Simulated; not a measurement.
How far each method lies from UCCSDT(Q) for GeN⁺, triplet

Geometry: that of the GeN⁺, singlet, kept fixed.

```xyz
2

Ge    0.0000    0.0000    0.0000
N     0.0000    0.0000    1.8997
```

Basis 6-31G (Cartesian d functions). Correlated methods freeze the noble-gas cores and the filled d shells of p-block atoms, which leaves 8 electrons in 23 orbitals. R marks a restricted (for open shells ROHF) determinant, U an unrestricted one. Active spaces: valence = (8e, 8o) chosen from the atoms' valence shells. No spin–orbit coupling is included, and no scalar relativity.

Full CI isn't at hand for all of this; UCCSDT(Q) serves as the reference, and is uncertain by the last step of the cluster series or more. The frozen core follows each run's orbitals, which can shift R against U totals by a few meV for light atoms and by up to 0.1 eV past Ca.

```
UHF ⟨S²⟩                          : 2.033
T1 diagnostic (RCCSD)             : 0.0333
largest doubles amplitude (RCCSD) : 0.061
T1 diagnostic (UCCSD)             : 0.0334
```

| level | E − E(UHF) (eV) |
| --- | --- |
| UMP2 | -2.3935 |
| UCCSD | -3.0483 |
| UCCSD(T) | -3.1175 |

Q: Estimate how far UCCSDT(Q) in 6-31G lies from UCCSD(T). The table doesn't fix it; the size of (T) and the diagnostics are the guide.

A: UCCSDT(Q) in 6-31G lies 31 meV below UCCSD(T), which is 45 % of the (T) step (-69 meV). T1 is raised, and the rest is a large part of (T).

The other levels:

```
 level  E − E(UCCSDT(Q)) (meV)  wall time
UCCSDT                       9          –
```

Run but not shown, since their state, orbitals or frozen core can't be matched to the reference's or they repeat it: RHF, RMP2, RCCSD, RCCSD(T), BCCD(T), RCCSDT, RCCSDT(Q), CASSCF (valence space), NEVPT2 (valence space), MRCISD (valence space), MRCISD+Q (valence space), MRCISD+Q(relaxed) (valence space).

Natural occupations of CASSCF (valence space) about the gap: 1.990 1.959 1.934 0.990 0.990 0.059 0.040 0.040; effectively unpaired electrons, Σ n²(2−n)², 2.05.

Time and hardware: 43 timed runs behind this (inputs of 2 atoms) needed 1.3 s to 4.1 min of wall time each (median 4.5 s), on one thread of Arm Neoverse V2. Among them: BCCD(T)/6-31G (2 runs), 4 to 4.4 s each; CCSD(T)/6-31G (4 runs), 4.4 to 13 s each; CCSDT(Q)/6-31G (4 runs), 5.5 to 23 s each; CCSDTQ/6-31G, 24 s. Launch command: `dft run in.yaml --threads 1 --pin off --events-out ev --progress --plain --max-ram 2393MiB`. This isn't a like-for-like benchmark. The hosts were shared with other jobs. The program was a development build.
